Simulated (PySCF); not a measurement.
Gas-phase reaction: 2 HCN + 2 CH3SiH2 + 3 C4H10 (n-butane) → 2 H3SiN(CH3)2 + 3 C4H8 (1-butene)

Energies from PySCF (xtb for GFN2), thermal terms from the rigid-rotor harmonic-oscillator model, ideal gas at 1 bar. † marks an energy on the PBE0/def2-TZVP geometry and frequencies; other levels use their own. MP2 freezes the core. 6-31G* has spherical d functions here. Open shells (unrestricted): CH3SiH2 (multiplicity 2); the rest are closed-shell singlets. GFN2 has no spin-polarisation term. B3LYP is the form with VWN-RPA correlation. CH3SiH2: computed as isolated molecules; such fragments, hydroxides, amides, oligomers or adducts are transient or little studied in the gas. MP2 isn't extrapolated to the basis-set limit.

| level | ΔH°(298 K), kJ |
|---|---|
| B3LYP/6-31G* | ___ |
| BLYP/def2-TZVP† | -165 |
| GFN2-xTB | -537 |
| MP2/def2-SVP† | -138 |
| PBE/def2-TZVP† | ___ |
| PBE0/def2-TZVP | -213 |
| ωB97X-V/def2-TZVP† | ___ |

Q: Fill in the missing entries.

A: 
- B3LYP/6-31G*, ΔH°(298 K), kJ: -182
- PBE/def2-TZVP†, ΔH°(298 K), kJ: -199
- ωB97X-V/def2-TZVP†, ΔH°(298 K), kJ: -232
